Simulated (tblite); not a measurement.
Species: C3H8FS (charge +1).
SMILES with atom numbers: `[CH3:1][S+:2]([CH3:3])[CH2:4][F:5]` (hydrogens: H6, H7, H8 on C1; H9, H10, H11 on C3; H12, H13 on C4)

Computed with GFN2-xTB (tblite), gas phase: Langevin dynamics at 200 K from the optimised GFN2-xTB geometry, time step 0.5 fs, friction 0.01 fs⁻¹, 2000 steps. The instantaneous temperature is 2·E(kin)/(3Nk) with all 3N coordinates.

| t (fs) | T (K) | E(pot) above start (eV) | C1–S2 (Å) | S2–C3 (Å) | S2–C4 (Å) | C4–F5 (Å) | C1–H6 (Å) | C1–S2–C4–F5 (°) |
| --- | --- | --- | --- | --- | --- | --- | --- | --- |
| 0 | 167 | 0.000 | 1.808 | 1.808 | 1.854 | 1.344 | 1.087 | -51 |
| 25 | 131 | 0.153 | 1.792 | 1.801 | 1.890 | 1.327 | 1.060 | -54 |
| 50 | 184 | 0.117 | 1.842 | 1.797 | 1.882 | 1.343 | 1.070 | -55 |
| 75 | 117 | 0.182 | 1.793 | 1.797 | 1.817 | 1.350 | 1.115 | -55 |
| 100 | 173 | 0.239 | 1.834 | 1.814 | 1.863 | 1.349 | 1.130 | -54 |
| 125 | 207 | 0.241 | 1.801 | 1.790 | 1.862 | 1.335 | 1.042 | -55 |
| 150 | 241 | 0.187 | 1.819 | 1.829 | 1.857 | 1.336 | 1.069 | -55 |
| 175 | 179 | 0.377 | 1.828 | 1.789 | 1.872 | 1.328 | 1.164 | -55 |
| 200 | 273 | 0.173 | 1.779 | 1.843 | 1.860 | 1.337 | 1.090 | -55 |
| 225 | 208 | 0.242 | 1.853 | 1.791 | 1.853 | 1.361 | 1.054 | -57 |
| 250 | 310 | 0.289 | 1.765 | 1.824 | 1.842 | 1.339 | 1.114 | -54 |
| 275 | 232 | 0.350 | 1.886 | 1.779 | 1.882 | 1.327 | 1.124 | -56 |
| 300 | 188 | 0.311 | 1.778 | 1.835 | 1.876 | 1.329 | 1.077 | -55 |
| 325 | 260 | 0.198 | 1.871 | 1.808 | 1.878 | 1.319 | 1.048 | -53 |
| 350 | 260 | 0.312 | 1.770 | 1.805 | 1.847 | 1.356 | 1.124 | -50 |
| 375 | 224 | 0.435 | 1.893 | 1.850 | 1.873 | 1.365 | 1.121 | -45 |
| 400 | 247 | 0.457 | 1.750 | 1.768 | 1.854 | 1.338 | 1.054 | -33 |
| 425 | 212 | 0.480 | 1.909 | 1.903 | 1.839 | 1.336 | 1.056 | -31 |
| 450 | 180 | 0.531 | 1.766 | 1.756 | 1.926 | 1.354 | 1.132 | -43 |
| 475 | 251 | 0.392 | 1.888 | 1.869 | 1.812 | 1.371 | 1.129 | -47 |
| 500 | 216 | 0.430 | 1.749 | 1.774 | 1.912 | 1.320 | 1.045 | -53 |
| 525 | 247 | 0.370 | 1.874 | 1.846 | 1.783 | 1.345 | 1.079 | -61 |
| 550 | 252 | 0.306 | 1.822 | 1.772 | 1.938 | 1.362 | 1.122 | -64 |
| 575 | 251 | 0.309 | 1.852 | 1.845 | 1.789 | 1.368 | 1.061 | -61 |
| 600 | 240 | 0.315 | 1.799 | 1.780 | 1.884 | 1.322 | 1.054 | -56 |
| 625 | 256 | 0.348 | 1.838 | 1.836 | 1.868 | 1.315 | 1.129 | -52 |
| 650 | 247 | 0.264 | 1.793 | 1.784 | 1.846 | 1.326 | 1.117 | -50 |
| 675 | 164 | 0.404 | 1.824 | 1.862 | 1.873 | 1.375 | 1.041 | -50 |
| 700 | 240 | 0.338 | 1.797 | 1.786 | 1.820 | 1.372 | 1.104 | -46 |
| 725 | 230 | 0.395 | 1.821 | 1.879 | 1.904 | 1.337 | 1.113 | -39 |
| 750 | 210 | 0.430 | 1.820 | 1.781 | 1.856 | 1.298 | 1.031 | -43 |
| 775 | 295 | 0.367 | 1.790 | 1.861 | 1.878 | 1.343 | 1.103 | -55 |
| 800 | 235 | 0.435 | 1.786 | 1.818 | 1.850 | 1.363 | 1.155 | -63 |
| 825 | 323 | 0.219 | 1.836 | 1.830 | 1.876 | 1.358 | 1.060 | -60 |
| 850 | 316 | 0.311 | 1.799 | 1.799 | 1.868 | 1.329 | 1.043 | -43 |
| 875 | 172 | 0.389 | 1.814 | 1.813 | 1.871 | 1.316 | 1.118 | -35 |
| 900 | 253 | 0.214 | 1.846 | 1.802 | 1.864 | 1.334 | 1.098 | -41 |
| 925 | 197 | 0.211 | 1.790 | 1.826 | 1.877 | 1.323 | 1.070 | -48 |
| 950 | 160 | 0.271 | 1.824 | 1.808 | 1.836 | 1.318 | 1.105 | -59 |
| 975 | 177 | 0.266 | 1.800 | 1.804 | 1.890 | 1.341 | 1.105 | -61 |
| 1000 | 152 | 0.334 | 1.825 | 1.867 | 1.823 | 1.363 | 1.070 | -53 |

Problem. From 500 fs on, how do temperature and potential energy compare with equipartition?

Solution. The mean temperature of these 21 frames is 230 K against the target 200 K, and the mean potential energy 0.33 eV against 33 × kT/2 = 0.28 eV for 33 classical harmonic modes. For 13 atoms in a canonical ensemble the temperature itself scatters by T·√(2/(3N)) = 45 K; here its standard deviation is 47 K. The whole run lasts only 10 friction times of 100 fs, so these averages carry a wide statistical error.

Problem. What are the kinetic and total energies of the listed frame with the highest potential energy?

Solution. The one at 450 fs, 0.531 eV above the start. Its kinetic energy is 3NkT/2 = 0.303 eV at 180 K, so the sum is 0.83 eV; over the listed frames the sum runs from 0.28 to 0.87 eV, since the thermostat adds and removes energy.

Problem. How much do the listed bonds fluctuate from 500 fs on?

Solution. 
| bond | at the start (Å) | mean (Å) | standard deviation (Å) |
| --- | --- | --- | --- |
| C1–S2 | 1.808 | 1.814 | 0.027 |
| S2–C3 | 1.808 | 1.818 | 0.032 |
| S2–C4 | 1.854 | 1.862 | 0.037 |
| C4–F5 | 1.344 | 1.340 | 0.021 |
| C1–H6 | 1.087 | 1.087 | 0.034 |

The motion is classical and holds no zero-point motion.

The cost below is that of the whole dynamics run. The run took 6.2 s on Arm Neoverse V2, one thread, shared host with 32 logical CPUs at a one-minute load of 17, and the process peaked at 0.18 GiB of memory.
